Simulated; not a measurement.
Stretching the S1–S2 bond in S2 (multiplicity 3 held). Energies count from the point at 1.904 Å.


Unrestricted levels (U-) break spin symmetry where that is lower. Active spaces are followed from rest. Curves can end on different states.

Cores are frozen in the correlated methods.

Run with an electronic-structure code.

Energies in eV.

```json
[
 {"R (Å)": "1.523", "U-HF/cc-pV(D+d)Z": "4.32", "FIC-NEVPT4(SD) on CASSCF(12,8)/cc-pV(D+d)Z": "4.90", "FIC-MRCISD on CASSCF(12,8)/cc-pV(D+d)Z": "4.89", "FIC-MRCISD+Q on CASSCF(12,8)/cc-pV(D+d)Z": "4.90"},
 {"R (Å)": "1.713", "U-HF/cc-pV(D+d)Z": "0.60", "FIC-NEVPT4(SD) on CASSCF(12,8)/cc-pV(D+d)Z": "0.92", "FIC-MRCISD on CASSCF(12,8)/cc-pV(D+d)Z": "0.92", "FIC-MRCISD+Q on CASSCF(12,8)/cc-pV(D+d)Z": "0.92"},
 {"R (Å)": "1.904", "U-HF/cc-pV(D+d)Z": "0.00", "FIC-NEVPT4(SD) on CASSCF(12,8)/cc-pV(D+d)Z": "0.00", "FIC-MRCISD on CASSCF(12,8)/cc-pV(D+d)Z": "0.00", "FIC-MRCISD+Q on CASSCF(12,8)/cc-pV(D+d)Z": "0.00"},
 {"R (Å)": "2.094", "U-HF/cc-pV(D+d)Z": "0.56", "FIC-NEVPT4(SD) on CASSCF(12,8)/cc-pV(D+d)Z": "0.31", "FIC-MRCISD on CASSCF(12,8)/cc-pV(D+d)Z": "0.30", "FIC-MRCISD+Q on CASSCF(12,8)/cc-pV(D+d)Z": "0.31"},
 {"R (Å)": "2.284", "U-HF/cc-pV(D+d)Z": "1.27", "FIC-NEVPT4(SD) on CASSCF(12,8)/cc-pV(D+d)Z": "1.03", "FIC-MRCISD on CASSCF(12,8)/cc-pV(D+d)Z": "1.02", "FIC-MRCISD+Q on CASSCF(12,8)/cc-pV(D+d)Z": "1.03"},
 {"R (Å)": "2.570", "U-HF/cc-pV(D+d)Z": "2.11", "FIC-NEVPT4(SD) on CASSCF(12,8)/cc-pV(D+d)Z": "2.18", "FIC-MRCISD on CASSCF(12,8)/cc-pV(D+d)Z": "2.15", "FIC-MRCISD+Q on CASSCF(12,8)/cc-pV(D+d)Z": "2.16"},
 {"R (Å)": "2.856", "U-HF/cc-pV(D+d)Z": "2.37", "FIC-NEVPT4(SD) on CASSCF(12,8)/cc-pV(D+d)Z": "3.02", "FIC-MRCISD on CASSCF(12,8)/cc-pV(D+d)Z": "2.98", "FIC-MRCISD+Q on CASSCF(12,8)/cc-pV(D+d)Z": "3.00"},
 {"R (Å)": "3.331", "U-HF/cc-pV(D+d)Z": "2.48", "FIC-NEVPT4(SD) on CASSCF(12,8)/cc-pV(D+d)Z": "3.57", "FIC-MRCISD on CASSCF(12,8)/cc-pV(D+d)Z": "3.51", "FIC-MRCISD+Q on CASSCF(12,8)/cc-pV(D+d)Z": "3.54"},
 {"R (Å)": "3.807", "U-HF/cc-pV(D+d)Z": "2.50", "FIC-NEVPT4(SD) on CASSCF(12,8)/cc-pV(D+d)Z": "3.65", "FIC-MRCISD on CASSCF(12,8)/cc-pV(D+d)Z": "3.58", "FIC-MRCISD+Q on CASSCF(12,8)/cc-pV(D+d)Z": "3.62"},
 {"R (Å)": "4.378", "U-HF/cc-pV(D+d)Z": "2.50", "FIC-NEVPT4(SD) on CASSCF(12,8)/cc-pV(D+d)Z": "3.66", "FIC-MRCISD on CASSCF(12,8)/cc-pV(D+d)Z": "3.59", "FIC-MRCISD+Q on CASSCF(12,8)/cc-pV(D+d)Z": "3.63"},
 {"R (Å)": "5.140", "U-HF/cc-pV(D+d)Z": "2.51", "FIC-NEVPT4(SD) on CASSCF(12,8)/cc-pV(D+d)Z": "3.67", "FIC-MRCISD on CASSCF(12,8)/cc-pV(D+d)Z": "3.60", "FIC-MRCISD+Q on CASSCF(12,8)/cc-pV(D+d)Z": "3.64"},
 {"R (Å)": "6.092", "U-HF/cc-pV(D+d)Z": "2.51", "FIC-NEVPT4(SD) on CASSCF(12,8)/cc-pV(D+d)Z": "3.67", "FIC-MRCISD on CASSCF(12,8)/cc-pV(D+d)Z": "3.60", "FIC-MRCISD+Q on CASSCF(12,8)/cc-pV(D+d)Z": "3.65"},
 {"R (Å)": "7.615", "U-HF/cc-pV(D+d)Z": "2.51", "FIC-NEVPT4(SD) on CASSCF(12,8)/cc-pV(D+d)Z": "3.68", "FIC-MRCISD on CASSCF(12,8)/cc-pV(D+d)Z": "3.60", "FIC-MRCISD+Q on CASSCF(12,8)/cc-pV(D+d)Z": "3.65"}
]
```

Doubts at one or more of the structures used: a spin-contaminated determinant (U-HF/cc-pV(D+d)Z).
